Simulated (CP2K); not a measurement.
**A workflow on C4H6S (SMILES CCC=C=S)**

Aim: a structure relaxation (singlet C4H6S, AM1), then energy and forces (triplet C4H6S, AM1), then a geometry optimisation (triplet C4H6S, AM1), then energy and gradient (singlet C4H6S, AM1) of C4H6S. 

The results are computed with CP2K 2026.2.

3 further runs of the same task are left out: 2 that didn't finish, 1 set aside as unsound or not needed.

### 1 The molecule

C4H6S has 11 atoms, charge 0, and is taken as a singlet. SMILES: `CCC=C=S`. Geometry: relaxed at GFN2-xTB. This is one conformer, not always the lowest. The run starts from this shape.

Bond lengths: C1–C2 1.527 Å, C2–C3 1.508 Å, C3–C4 1.296 Å, C4–S5 1.560 Å, C1–H6 1.087 Å, C1–H7 1.088 Å, C1–H8 1.088 Å, C2–H9 1.093 Å, C2–H10 1.091 Å, C3–H11 1.081 Å. Some angles: C1–C2–C3 110.9°, C2–C3–C4 124.1°, C3–C4–S5 178.9°, C1–C2–H9 109.6°, C1–C2–H10 109.9°, C3–C2–H9 108.6°, C3–C2–H10 109.4°, C2–C1–H6 110.4°, C2–C1–H7 110.1°, C2–C1–H8 110.7°.

### 2 A structure relaxation at AM1 (run 1)

Contents of job.inp:

```
&GLOBAL
 PROJECT job
 RUN_TYPE GEO_OPT
 PRINT_LEVEL LOW
&END GLOBAL
&FORCE_EVAL
 METHOD QUICKSTEP
 &DFT
  CHARGE 0
  MULTIPLICITY 1
  &QS
   METHOD AM1
   EPS_DEFAULT 1.0E-10
   &SE
    &COULOMB
     CUTOFF [angstrom] 50
     RC_RANGE [angstrom] 0
    &END COULOMB
    &EXCHANGE
     CUTOFF [angstrom] 50
     RC_RANGE [angstrom] 0
    &END EXCHANGE
   &END SE
  &END QS
  &POISSON
   PERIODIC NONE
   POISSON_SOLVER ANALYTIC
  &END POISSON
  &SCF
   SCF_GUESS ATOMIC
   EPS_SCF 1.0E-07
   MAX_SCF 100
   ADDED_MOS 2
   &DIAGONALIZATION
    ALGORITHM STANDARD
   &END DIAGONALIZATION
   &MIXING
    METHOD DIRECT_P_MIXING
    ALPHA 0.4
   &END MIXING
  &END SCF
  &PRINT
   &MOMENTS
    PERIODIC F
    REFERENCE COM
    MAX_MOMENT 1
   &END MOMENTS
   &MULLIKEN OFF
   &END MULLIKEN
   &HIRSHFELD OFF
   &END HIRSHFELD
  &END PRINT
 &END DFT
 &SUBSYS
  &CELL
   ABC [angstrom] 14.9 14.9 17.5
   PERIODIC NONE
  &END CELL
  &COORD
   UNIT bohr
   C     -1.3476771    -0.2752008     2.3918075
   C      1.0309212     0.0816362     0.7987494
   C      0.5673147    -0.6845533    -1.9071872
   C      0.5919000     0.8707480    -3.7976692
   S      0.6599113     2.7747983    -6.0476149
   H     -2.8740089     0.8984514     1.6735037
   H     -0.9782734     0.2540926     4.3430442
   H     -1.9602318    -2.2370578     2.3515563
   H      2.5564782    -1.0832666     1.5627090
   H      1.6280180     2.0535276     0.8593341
   H      0.1256479    -2.6531755    -2.2282706
  &END COORD
  &TOPOLOGY
   &CENTER_COORDINATES
   &END CENTER_COORDINATES
  &END TOPOLOGY
 &END SUBSYS
&END FORCE_EVAL
&MOTION
 &GEO_OPT
  OPTIMIZER BFGS
  MAX_ITER 100
  MAX_FORCE 4.5E-04
  RMS_FORCE 3.0E-04
 &END GEO_OPT
 &PRINT
  &TRAJECTORY
   &EACH
    GEO_OPT 1
   &END EACH
  &END TRAJECTORY
  &FORCES ON
   &EACH
    GEO_OPT 1
   &END EACH
  &END FORCES
  &RESTART OFF
  &END RESTART
  &RESTART_HISTORY OFF
  &END RESTART_HISTORY
 &END PRINT
&END MOTION
```

Launch:

```bash
$ OMP_NUM_THREADS=1 cp2k.psmp -i job.inp > job.out 2>&1
```

The program printed:

```text
CP2K| version string:                                       CP2K version 2026.2
[...]
 GLOBAL| Method name                                                        CP2K
[...]
 GLOBAL| Run type                                                        GEO_OPT
[...]
                             - Atoms:                                         11
[...]
                             - Spherical basis functions:                     26
[...]
 Number of electrons:                                                         28
[...]
     1 P_Mix/Diag. 0.40E+00    0.0     0.90136912       -21.4298391697 -2.14E+01
[...]
  *** SCF run converged in    24 steps ***
[...]
 ENERGY| Total FORCE_EVAL ( QS ) energy [hartree]            -28.957642385556191
[...]
 OPT| Step number                                                              0
[...]
 OPT| Total energy [hartree]                                      -28.9576423856
[...]
 OPT| Step number                                                              5
[...]
 OPT| Total energy [hartree]                                      -28.9724713332
[...]
 OPT| Step number                                                              6
[...]
 OPT| Total energy [hartree]                                      -28.9724751128
[...]
 ***                    GEOMETRY OPTIMIZATION COMPLETED                      ***
[...]
    11 DIIS/Diag.  0.70E-07    0.0     0.00000010       -28.9724751128 -4.97E-14
  *** SCF run converged in    11 steps ***
  Core-core repulsion energy [eV]:                           1886.27219127609715
  Core Hamiltonian energy [eV]:                             -1213.31497400525950
  Two-electron integral energy [eV]:                        -2922.67671768151013
  Electronic energy [eV]:                                   -2674.65333284601456
  Total energy [eV]:                                         -788.38114156991719
  Atomic reference energy [eV]:                               789.45141031915091
  Heat of formation [kcal/mol]:                                24.68098564016186
[...]
 SE_DIPOLE| Moment [Debye]          0.05474286       0.48340259      -0.73809589
 SE_DIPOLE| Derivative [a.u.]       0.00000000       0.00000000       0.00000000
 ENERGY| Total FORCE_EVAL ( QS ) energy [hartree]            -28.972475112836463
[...]
```

Run time: 0.38 s. Hardware: 1 thread of Arm Neoverse V2, shared host.

Steps, from the record of the run:

| step | energy from the first frame kept (eV) | largest force (eV/Å) |
| --- | --- | --- |
| 1 | 0.0000 | 3.2035 |
| 2 | -0.1078 | 0.8038 |
| 3 | -0.1292 | 0.4816 |
| 4 | -0.1369 | 0.1835 |
| 5 | -0.1376 | 0.0497 |
| 6 | -0.1378 | 0.0195 |
| 7 | -0.1378 | 0.0195 |

After the run. Bond lengths: C1–C2 1.510 Å, C2–C3 1.483 Å, C3–C4 1.317 Å, C4–S5 1.437 Å, C1–H6 1.117 Å, C1–H7 1.117 Å, C1–H8 1.116 Å, C2–H9 1.125 Å, C2–H10 1.123 Å, C3–H11 1.103 Å. Some angles: C1–C2–C3 111.4°, C2–C3–C4 124.2°, C3–C4–S5 179.7°, C1–C2–H9 109.5°, C1–C2–H10 109.4°, C3–C2–H9 108.5°, C3–C2–H10 110.7°, C2–C1–H6 110.7°, C2–C1–H7 110.0°, C2–C1–H8 110.8°.

### 3 The triplet: energy and gradient at AM1 (run 2)

Contents of mol.inp:

```
&GLOBAL
  PROJECT_NAME mol
  RUN_TYPE ENERGY_FORCE
  PRINT_LEVEL MEDIUM
&END GLOBAL

&FORCE_EVAL
  METHOD Quickstep
  &DFT
    MULTIPLICITY 3
    SPIN_POLARIZED T
    &QS
      METHOD AM1
      EPS_DEFAULT 1.0E-10
      &SE
        &COULOMB
          CUTOFF [angstrom] 50
          RC_RANGE [angstrom] 0
        &END COULOMB
        &EXCHANGE
          CUTOFF [angstrom] 50
          RC_RANGE [angstrom] 0
        &END EXCHANGE
      &END SE
    &END QS
    &POISSON
      PERIODIC NONE
      POISSON_SOLVER ANALYTIC
    &END POISSON
    &SCF
      SCF_GUESS ATOMIC
      EPS_SCF 1.0E-07
      MAX_SCF 40
      &OT
        MINIMIZER DIIS
        PRECONDITIONER FULL_ALL
      &END OT
      &OUTER_SCF
        EPS_SCF 1.0E-07
        MAX_SCF 10
      &END OUTER_SCF
    &END SCF
    # extra output
    &PRINT
      &MOMENTS
        PERIODIC F
        REFERENCE COM
        MAX_MOMENT 1
      &END MOMENTS
      &MO_CUBES
        NLUMO 5
        NHOMO -1
        WRITE_CUBE F
      &END MO_CUBES
      &HIRSHFELD OFF
      &END HIRSHFELD
    &END PRINT
  &END DFT
  &SUBSYS
    &CELL
      ABC 14.9 14.8 17.4
      PERIODIC NONE
    &END CELL
    &COORD
      UNIT bohr
      C     12.9014229    13.7435359    19.7479158
      C     15.2373039    14.1052106    18.1492944
      C     14.7771840    13.3715754    15.4844272
      C     14.8423587    14.9564472    13.5677422
      S     14.9088091    16.6749150    11.4650610
      H     11.3173808    14.9416695    19.0354191
      H     13.3046168    14.2862993    21.7470722
      H     12.2755041    11.7289556    19.7123682
      H     16.8153840    12.9052874    18.9155897
      H     15.8710293    16.1260478    18.2727219
      H     14.3585057    11.3541511    15.1636443
    &END COORD
    &TOPOLOGY
      &CENTER_COORDINATES
      &END CENTER_COORDINATES
    &END TOPOLOGY
  &END SUBSYS
  &PRINT
    &FORCES ON
    &END FORCES
  &END PRINT
&END FORCE_EVAL
```

Launch:

```bash
$ OMP_NUM_THREADS=1 cp2k.psmp -i mol.inp > mol.out 2>&1
```

The program printed, cut to the lines that bear on the results:

```text
CP2K| version string:                                       CP2K version 2026.2
[...]
 GLOBAL| Method name                                                        CP2K
[...]
 GLOBAL| Run type                                                   ENERGY_FORCE
[...]
                             - Atoms:                                         11
[...]
                             - Spherical basis functions:                     26
[...]
 Number of electrons:                                                         15
[...]
     1 OT DIIS     0.15E+00    0.0     0.16809074       -23.0326004345 -2.30E+01
[...]
    19 OT DIIS     0.15E+00    0.0     0.00000004       -28.9518565001 -6.27E-12
  *** SCF run converged in    19 steps ***
  Core-core repulsion energy [eV]:                           1886.27216997253299
  Core Hamiltonian energy [eV]:                             -1209.10784097790315
  Two-electron integral energy [eV]:                        -2929.96881915549602
  Electronic energy [eV]:                                   -2674.09225055565139
  Total energy [eV]:                                         -787.82008058311828
  Atomic reference energy [eV]:                               789.45141031915091
  Heat of formation [kcal/mol]:                                37.61936038795523
[...]
 SE_DIPOLE| Moment [Debye]          0.02087602       0.37457672      -0.90428923
 SE_DIPOLE| Derivative [a.u.]       0.00000000       0.00000000       0.00000000
 *** WARNING in qs_scf_post_se.F:140 :: Printing of MO cube files not ***
 *** implemented for Semi-Empirical method.                           ***
 ENERGY| Total FORCE_EVAL ( QS ) energy [hartree]            -28.951856500062341
[...]
```

It took 0.92 s on 1 thread of Arm Neoverse V2, shared host.

### 4 The triplet: a structure relaxation at AM1 (run 3)

Contents of calc.inp:

```
&GLOBAL
 PROJECT_NAME calc
 RUN_TYPE GEO_OPT
 PRINT_LEVEL LOW
&END GLOBAL

! ionic moves
&MOTION
 &GEO_OPT
  OPTIMIZER BFGS
  MAX_ITER 100
  MAX_FORCE 4.5E-04
  RMS_FORCE 3.0E-04
 &END GEO_OPT
 ! extra output
 &PRINT
  &TRAJECTORY
   &EACH
    GEO_OPT 1
   &END EACH
  &END TRAJECTORY
  &FORCES ON
   &EACH
    GEO_OPT 1
   &END EACH
  &END FORCES
  &RESTART OFF
  &END RESTART
  &RESTART_HISTORY OFF
  &END RESTART_HISTORY
 &END PRINT
&END MOTION

&FORCE_EVAL
 METHOD QUICKSTEP
 &DFT
  MULTIPLICITY 3
  UKS T
  &QS
   METHOD AM1
   EPS_DEFAULT 1.0E-10
   &SE
    &COULOMB
     CUTOFF [angstrom] 50
     RC_RANGE [angstrom] 0
    &END COULOMB
    &EXCHANGE
     CUTOFF [angstrom] 50
     RC_RANGE [angstrom] 0
    &END EXCHANGE
   &END SE
  &END QS
  ! isolated system
  &POISSON
   PERIODIC NONE
   POISSON_SOLVER ANALYTIC
  &END POISSON
  ! SCF settings
  &SCF
   SCF_GUESS ATOMIC
   EPS_SCF 1.0E-07
   MAX_SCF 40
   &OT
    MINIMIZER DIIS
    PRECONDITIONER FULL_ALL
   &END OT
   &OUTER_SCF
    EPS_SCF 1.0E-07
    MAX_SCF 10
   &END OUTER_SCF
  &END SCF
  &PRINT
   &MOMENTS
    PERIODIC F
    REFERENCE COM
    MAX_MOMENT 1
   &END MOMENTS
   &MULLIKEN OFF
   &END MULLIKEN
   &HIRSHFELD OFF
   &END HIRSHFELD
  &END PRINT
 &END DFT
 &SUBSYS
  ! box in angstrom
  &CELL
   ABC 14.9 14.8 17.4
   PERIODIC NONE
  &END CELL
  &COORD
   UNIT bohr
   C     12.9014229    13.7435359    19.7479158
   C     15.2373039    14.1052106    18.1492944
   C     14.7771840    13.3715754    15.4844272
   C     14.8423587    14.9564472    13.5677422
   S     14.9088091    16.6749150    11.4650610
   H     11.3173808    14.9416695    19.0354191
   H     13.3046168    14.2862993    21.7470722
   H     12.2755041    11.7289556    19.7123682
   H     16.8153840    12.9052874    18.9155897
   H     15.8710293    16.1260478    18.2727219
   H     14.3585057    11.3541511    15.1636443
  &END COORD
  &TOPOLOGY
   &CENTER_COORDINATES
   &END CENTER_COORDINATES
  &END TOPOLOGY
 &END SUBSYS
&END FORCE_EVAL
```

Launch:

```bash
$ OMP_NUM_THREADS=1 cp2k.psmp calc.inp > calc.out
```

The program printed:

```text
CP2K| version string:                                       CP2K version 2026.2
[...]
 GLOBAL| Method name                                                        CP2K
[...]
 GLOBAL| Run type                                                        GEO_OPT
[...]
                             - Atoms:                                         11
[...]
                             - Spherical basis functions:                     26
[...]
 Number of electrons:                                                         15
[...]
     1 OT DIIS     0.15E+00    0.0     0.16809074       -23.0326004345 -2.30E+01
[...]
  *** SCF run converged in    19 steps ***
[...]
 ENERGY| Total FORCE_EVAL ( QS ) energy [hartree]            -28.951856500062341
[...]
 OPT| Step number                                                              0
[...]
 OPT| Total energy [hartree]                                      -28.9518565001
[...]
 OPT| Step number                                                             49
[...]
 OPT| Total energy [hartree]                                      -28.9545091156
[...]
 OPT| Step number                                                             50
[...]
 OPT| Total energy [hartree]                                      -28.9545093790
[...]
 ***                    GEOMETRY OPTIMIZATION COMPLETED                      ***
[...]
    12 OT DIIS     0.15E+00    0.0     0.00000008       -28.9545093790 -5.34E-12
  *** SCF run converged in    12 steps ***
  Core-core repulsion energy [eV]:                           1871.70165169489860
  Core Hamiltonian energy [eV]:                             -1209.38789546360931
  Two-electron integral energy [eV]:                        -2900.41205064141695
  Electronic energy [eV]:                                   -2659.59392078431802
  Total energy [eV]:                                         -787.89226908941907
  Atomic reference energy [eV]:                               789.45141031915091
  Heat of formation [kcal/mol]:                                35.95465375359682
[...]
 SE_DIPOLE| Moment [Debye]          0.20442645       0.16003206      -0.94248193
 SE_DIPOLE| Derivative [a.u.]       0.00000000       0.00000000       0.00000000
 ENERGY| Total FORCE_EVAL ( QS ) energy [hartree]            -28.954509378970258
[...]
```

Run time: 15 s. Hardware: 1 thread of Arm Neoverse V2, shared host.

Step by step:

| step | energy from the first frame kept (eV) | largest force (eV/Å) |
| --- | --- | --- |
| 1 | 0.0000 | 0.9362 |
| 4 | -0.0062 | 0.1217 |
| 7 | -0.0068 | 0.0873 |
| 10 | -0.0116 | 0.2825 |
| 13 | -0.0182 | 0.2811 |
| 16 | -0.0225 | 0.1717 |
| 19 | -0.0256 | 0.0989 |
| 22 | -0.0190 | 0.5640 |
| 25 | -0.0192 | 0.5609 |
| 28 | -0.0272 | 0.4070 |
| 31 | -0.0253 | 0.4636 |
| 34 | -0.0278 | 0.3877 |
| 37 | -0.0309 | 0.2808 |
| 40 | -0.0333 | 0.1451 |
| 43 | -0.0341 | 0.0621 |
| 46 | -0.0343 | 0.0106 |
| 49 | -0.0343 | 0.0040 |
| 51 | -0.0343 | 0.0048 |

After the run. Bond lengths: C1–C2 1.508 Å, C2–C3 1.476 Å, C3–C4 1.355 Å, C4–S5 1.421 Å, C1–H6 1.117 Å, C1–H7 1.117 Å, C1–H8 1.117 Å, C2–H9 1.126 Å, C2–H10 1.126 Å, C3–H11 1.104 Å. Some angles: C1–C2–C3 112.8°, C2–C3–C4 122.7°, C3–C4–S5 179.1°, C1–C2–H9 109.8°, C1–C2–H10 109.8°, C3–C2–H9 108.7°, C3–C2–H10 109.1°, C2–C1–H6 110.7°, C2–C1–H7 110.1°, C2–C1–H8 110.8°.

### 5 Energy and gradient at AM1 (run 4)

Contents of calc.inp:

```
&GLOBAL
   PROJECT_NAME calc
   RUN_TYPE ENERGY_FORCE
   PRINT_LEVEL MEDIUM
&END GLOBAL

&FORCE_EVAL
   METHOD QS
   &DFT
      &QS
         METHOD AM1
         EPS_DEFAULT 1.0E-10
         &SE
            &COULOMB
               CUTOFF [angstrom] 50
               RC_RANGE [angstrom] 0
            &END COULOMB
            &EXCHANGE
               CUTOFF [angstrom] 50
               RC_RANGE [angstrom] 0
            &END EXCHANGE
         &END SE
      &END QS
      &POISSON
         PERIODIC NONE
         POISSON_SOLVER ANALYTIC
      &END POISSON
      &SCF
         SCF_GUESS ATOMIC
         EPS_SCF 1.0E-07
         MAX_SCF 100
         ADDED_MOS 2
         &DIAGONALIZATION
            ALGORITHM STANDARD
         &END DIAGONALIZATION
         &MIXING
            METHOD DIRECT_P_MIXING
            ALPHA 0.4
         &END MIXING
      &END SCF
      &PRINT
         &MOMENTS
            PERIODIC F
            REFERENCE COM
            MAX_MOMENT 1
         &END MOMENTS
         &MO ON
            ENERGIES T
            OCCUPATION_NUMBERS T
            NDIGITS 6
            &EACH
               QS_SCF 0
            &END EACH
            ADD_LAST NUMERIC
         &END MO
         &HIRSHFELD OFF
         &END HIRSHFELD
      &END PRINT
   &END DFT
   &SUBSYS
      &CELL
         ABC 15 14.9 17.7
         PERIODIC NONE
      &END CELL
      &COORD
         UNIT bohr
         C     13.1755806    13.2869630    19.8170760
         C     14.8915011    14.4569888    17.8659583
         C     14.1634916    13.8012292    15.2554340
         C     15.3651685    14.7531221    13.2041608
         S     16.5974494    15.7328827    11.0295509
         H     11.1811107    13.9145656    19.5310905
         H     13.7834979    13.8597560    21.7549542
         H     13.2311971    11.1808122    19.6958897
         H     16.8955046    13.8219388    18.1960595
         H     14.8868731    16.5732156    18.0787566
         H     12.5708853    12.4767240    15.0127251
      &END COORD
      &TOPOLOGY
         &CENTER_COORDINATES
         &END CENTER_COORDINATES
      &END TOPOLOGY
   &END SUBSYS
   &PRINT
      &FORCES ON
      &END FORCES
   &END PRINT
&END FORCE_EVAL
```

Launch:

```bash
$ OMP_NUM_THREADS=1 cp2k.psmp -i calc.inp > calc.out 2>&1
```

The program printed:

```text
CP2K| version string:                                       CP2K version 2026.2
[...]
 GLOBAL| Method name                                                        CP2K
[...]
 GLOBAL| Run type                                                   ENERGY_FORCE
[...]
                             - Atoms:                                         11
[...]
                             - Spherical basis functions:                     26
[...]
 Number of electrons:                                                         28
[...]
     1 P_Mix/Diag. 0.40E+00    0.0     0.84991891       -21.4520585245 -2.15E+01
[...]
    22 DIIS/Diag.  0.22E-07    0.0     0.00000008       -28.9705315983 -4.26E-14
  *** SCF run converged in    22 steps ***
  Core-core repulsion energy [eV]:                           1871.70165164792388
  Core Hamiltonian energy [eV]:                             -1212.52332428501040
  Two-electron integral energy [eV]:                        -2895.01316642489883
  Electronic energy [eV]:                                   -2660.02990749745959
  Total energy [eV]:                                         -788.32825584953594
  Atomic reference energy [eV]:                               789.45141031915091
  Heat of formation [kcal/mol]:                                25.90055942126448
[...]
 SE_DIPOLE| Moment [Debye]          0.24596814       0.19115902      -0.58040963
 SE_DIPOLE| Derivative [a.u.]       0.00000000       0.00000000       0.00000000
 ENERGY| Total FORCE_EVAL ( QS ) energy [hartree]            -28.970531598289114
 FORCES| Atomic forces [hartree/bohr]
 FORCES|   Atom     x               y               z               |f|
 FORCES|      1 -1.98852347E-04 -1.08106844E-04 -9.07201485E-04   9.35010096E-04
 FORCES|      2  3.26985256E-03  2.08522064E-03  2.08607739E-04   3.88376082E-03
 FORCES|      3  1.96223597E-02  1.58101970E-02 -3.97254666E-02   4.70437246E-02
 FORCES|      4 -2.93364085E-02 -2.31988403E-02  4.73345623E-02   6.03272065E-02
 FORCES|      5  5.14598307E-03  4.02322201E-03 -8.33919805E-03   1.05929071E-02
 FORCES|      6  3.58962722E-05  4.68582059E-05 -9.89383917E-05   1.15208677E-04
 FORCES|      7  2.27241453E-04  1.23270646E-04 -7.63292406E-05   2.69556086E-04
 FORCES|      8  4.58344372E-05  2.58244766E-05 -1.50940659E-04   1.59846119E-04
 FORCES|      9 -3.50199045E-04 -3.57429441E-04  1.46277776E-03   1.54599934E-03
 FORCES|     10 -6.02848871E-04 -1.03495291E-04  1.30159732E-03   1.43815632E-03
 FORCES|     11  2.14114125E-03  1.65327897E-03 -1.00947063E-03   2.88736006E-03
 FORCES| Sum    -5.89805982E-16  2.15105711E-16 -1.66533454E-16
 FORCES| Total atomic force                                       6.49519018E-16
[...]
```

Run time: 0.22 s. Hardware: 1 thread of Arm Neoverse V2, shared host.

### 6 Results

| quantity | value |
| --- | --- |
| run 1, AM1: total energy at the end | -28.97248 Eh |
| run 1, AM1: dipole moment | 0.88 D |
| run 1, AM1: heat of formation | 24.7 kcal/mol |
| triplet, run 2: total energy | -28.95186 Eh |
| triplet, run 2: dipole moment | 0.98 D |
| triplet, run 2: heat of formation at this unrelaxed shape | 37.6 kcal/mol |
| triplet, run 2: largest force on an atom | 2.626 eV/Å |
| triplet, run 3: total energy at the end | -28.95451 Eh |
| triplet, run 3: dipole moment | 0.98 D |
| triplet, run 3: heat of formation | 36.0 kcal/mol |
| run 4, AM1: total energy | -28.97053 Eh |
| run 4, AM1: dipole moment | 0.66 D |
| run 4, AM1: HOMO energy | -8.02 eV |
| run 4, AM1: LUMO energy | -0.52 eV |
| run 4, AM1: HOMO–LUMO gap | 7.50 eV |
| run 4, AM1: heat of formation at this unrelaxed shape | 25.9 kcal/mol |
| run 4, AM1: largest force on an atom | 3.102 eV/Å |
| adiabatic energy of the triplet above the singlet (no zero-point term) | 0.489 eV |

The adiabatic energy of the triplet above the singlet (no zero-point term) is 0.49 eV (11.3 kcal/mol). The largest force (run 4, AM1) is 3.10 eV/Å: the shape isn't a stationary point for this species at this level. The optimisation (run 1, AM1) took 6 steps. The optimisation (triplet, run 3) took 50 steps.
